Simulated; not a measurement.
Input file for the program: R-CCSD(T)/def2-SVPD on NH3 (SMILES N) with ghost functions, monomers drawn apart or pushed together.

Input:
```yaml
crystal:
  periodic: [false, false, false]
  atoms:
    - {symbol: N, position_ang: [0.25138153, -1.81141750, 2.21285264]}
    - {symbol: H, position_ang: [0.53080568, -2.03375419, 3.16058012]}
    - {symbol: H, position_ang: [-0.75244235, -1.65601656, 2.19280442]}
    - {symbol: H, position_ang: [0.47370825, -2.60229134, 1.62058157]}
basis:
  gaussian:
    orbitals: def2-SVPD
    ghost_atoms:
      - {symbol: C, position_ang: [-2.39904962, 0.93890578, 1.31315653]}
      - {symbol: O, position_ang: [-1.37291413, 0.01228571, 1.60067689]}
      - {symbol: Sn, position_ang: [0.54451024, 0.55248075, 1.33345382]}
      - {symbol: H, position_ang: [-3.35934857, 0.45427727, 1.51037498]}
      - {symbol: H, position_ang: [-2.34093563, 1.83846115, 1.93861920]}
      - {symbol: H, position_ang: [-2.39360849, 1.26149960, 0.26456947]}
      - {symbol: H, position_ang: [0.30415776, 2.16826540, 0.74633839]}
      - {symbol: H, position_ang: [1.28824544, -0.35540104, 0.09287355]}
      - {symbol: H, position_ang: [1.38798659, 0.64904107, 2.81542265]}
magnetization: {spin_polarized: false}
correlation: {method: ccsd_t, electrons: outside_noble_gas}
scf: {lower_state_search: off}
```

The head of its log:

```
WARN dft: RAYON_NUM_THREADS=1 ignored (pool sized by the plan → 1); use --threads N
Functional definition: HF
these checks for a lower state are left out or cut short: stability, starts, cluster_reference, orbital_swaps, neighbouring_geometries, increment
integrals: 0.48 GiB planned
1326 factors; integrals over basis functions are off by at most 1.2e-3 eV
mean field: 0.33 GiB planned
mean field evaluation 1: about -1526.6719 eV, gradient 2.7e1 eV
mean field evaluation 2: about -1526.6722 eV, gradient 2.7e1 eV
mean field evaluation 4: about -1528.1509 eV, gradient 1.5e0 eV
mean field evaluation 8: about -1528.1608 eV, gradient 5.0e-4 eV
mean field -1528.16079233 eV, -56.1588732935 hartree, gradient 1.4e-6 eV, S^2 0.000000; 0 other end points of the search recorded, 0 dependent functions left out
1 core orbitals not correlated
reference -1528.16079233 eV, -56.1588732935 hartree; 4, 4 occupied and 162, 162 virtual orbitals, 1326 factors
```

Question: What total energy does the run end on?

Answer: -56.3803 hartree (reference determinant -56.1589, T1 diagnostic 0.010).
